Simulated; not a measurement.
in.yaml

```yaml
crystal:
  periodic: [false, false, false]
  atoms:
    - {symbol: B, position_ang: [0.000000, 0.125442, 1.164410]}
    - {symbol: C, position_ang: [0.000000, -0.179748, -0.867872]}
    - {symbol: H, position_ang: [0.000000, 0.796415, -2.147640]}
basis:
  gaussian: {orbitals: 6-31G}
magnetization: {spin_polarized: true, initial_magnetization: 0}
correlation: {method: ccsdtq, electrons: outside_noble_gas}
```

```sh
$ dft run in.yaml --threads 1 --pin off --events-out ev --progress --plain --max-ram 2393MiB
```

Roughly how long does this take on 1 thread of INTEL XEON PLATINUM 8581C, shared host, and how much host memory?

91 s wall and 0.2 GiB.

```
458 factors; integrals over basis functions are off by at most 6.8e-8 eV
mean field evaluation 1: about -1706.2278 eV, gradient 5.7e0 eV
mean field evaluation 2: about -1706.2281 eV, gradient 5.7e0 eV
mean field evaluation 4: about -1706.6997 eV, gradient 9.8e-1 eV
mean field evaluation 8: about -1706.7162 eV, gradient 8.5e-3 eV
mean field evaluation 16: about -1706.7810 eV, gradient 4.0e-1 eV
mean field evaluation 32: about -1707.8748 eV, gradient 1.3e-2 eV
mean field evaluation 64: about -1707.8746 eV, gradient 4.8e-2 eV
mean field evaluation 96: about -1706.7162 eV, gradient 3.2e-6 eV
mean field evaluation 128: about -1699.4074 eV, gradient 1.6e1 eV
mean field evaluation 160: about -1707.8683 eV, gradient 4.7e-2 eV
...
mean field -1707.87486009 eV, -62.7632434690 hartree, gradient 2.9e-6 eV, S^2 1.406902; 37 other end points of the search recorded, 0 dependent functions left out
determinant -1707.87486009 eV, -62.7632434690 hartree, with singles and doubles -1711.81362712 eV, -62.9079904877 hartree
determinant -1707.86835877 eV, -62.7630045499 hartree, with singles and doubles -1711.80244253 eV, -62.9075794617 hartree
determinant -1707.85133256 eV, -62.7623788485 hartree, with singles and doubles -1711.83331006 eV, -62.9087138225 hartree
determinant -1707.50695294 eV, -62.7497231308 hartree, with singles and doubles -1710.76732534 eV, -62.8695396066 hartree
determinant -1707.50392889 eV, -62.7496119990 hartree, with singles and doubles -1710.80611350 eV, -62.8709650449 hartree
determinant -1707.10348753 eV, -62.7348960506 hartree, with singles and doubles -1711.48030031 eV, -62.8957409535 hartree
determinant -1706.89535707 eV, -62.7272473970 hartree, with singles and doubles -1711.11508316 eV, -62.8823194707 hartree
determinant -1706.81925713 eV, -62.7244507759 hartree, with singles and doubles -1711.09909583 eV, -62.8817319470 hartree
determinant -1706.71619204 eV, -62.7206632038 hartree, with singles and doubles -1711.19147584 eV, -62.8851268498 hartree
determinant -1706.63571019 eV, -62.7177055504 hartree, with singles and doubles -1710.80840976 eV, -62.8710494310 hartree
determinant -1706.32542024 eV, -62.7063026048 hartree, with singles and doubles -1709.58009210 eV, -62.8259095897 hartree
determinant -1705.84674456 eV, -62.6887115980 hartree, with singles and doubles -1709.41019545 eV, -62.8196660028 hartree
determinant -1707.87486009 eV, -62.7632434690 hartree, with singles and doubles -1711.90950438 eV, -62.9115139119 hartree
determinant -1707.86835877 eV, -62.7630045499 hartree, with singles and doubles -1711.89741312 eV, -62.9110695663 hartree
determinant -1707.85133256 eV, -62.7623788485 hartree, with singles and doubles -1711.92930609 eV, -62.9122416113 hartree
determinant -1707.10348753 eV, -62.7348960506 hartree, with singles and doubles -1711.78894804 eV, -62.9070835481 hartree
2 core orbitals not correlated: weight in the atoms' cores, before any rotation towards them, 1.000 or more for the frozen orbitals, at most 0.000 for the correlated occupied ones
reference -1707.85133257 eV, -62.7623788486 hartree; 4, 4 occupied and 14, 14 virtual orbitals, 458 factors
second order -2.61151514 eV of doubles, -0.00000000 eV of singles
...
cycle  57  -4.71036002 eV  change    8.6e-8 eV  update   1.7e-7
cycle  58  -4.71035995 eV  change    6.6e-8 eV  update   1.6e-7
cycle   1  -4.71035989 eV  update   2.2e-7
cycle   2  -4.71035987 eV  change    2.8e-8 eV  update   1.4e-7
cycle   3  -4.71035980 eV  change    6.4e-8 eV  update   1.1e-7
cycle   4  -4.71035972 eV  change    8.7e-8 eV  update   1.0e-7
cycle   5  -4.71035956 eV  change    1.6e-7 eV  update   9.4e-8
cycle   6  -4.71035939 eV  change    1.7e-7 eV  update   7.8e-8
cycle   7  -4.71035924 eV  change    1.5e-7 eV  update   6.1e-8
cycle   8  -4.71035911 eV  change    1.2e-7 eV  update   4.3e-8
WARN: the results are in doubt because among natural orbitals full CI differs from the method by +1.000 eV
Total energy: -1712.56169168 eV, -62.9354813532 hartree
In doubt: among natural orbitals full CI differs from the method by +1.000 eV
```

The determinant's ⟨S²⟩ is 1.26 against 0.00 for a pure state. The T1 diagnostic is 0.086.

Hardware used: one thread of Intel Xeon Platinum 8581C. The machine was shared, and the program was a development build.
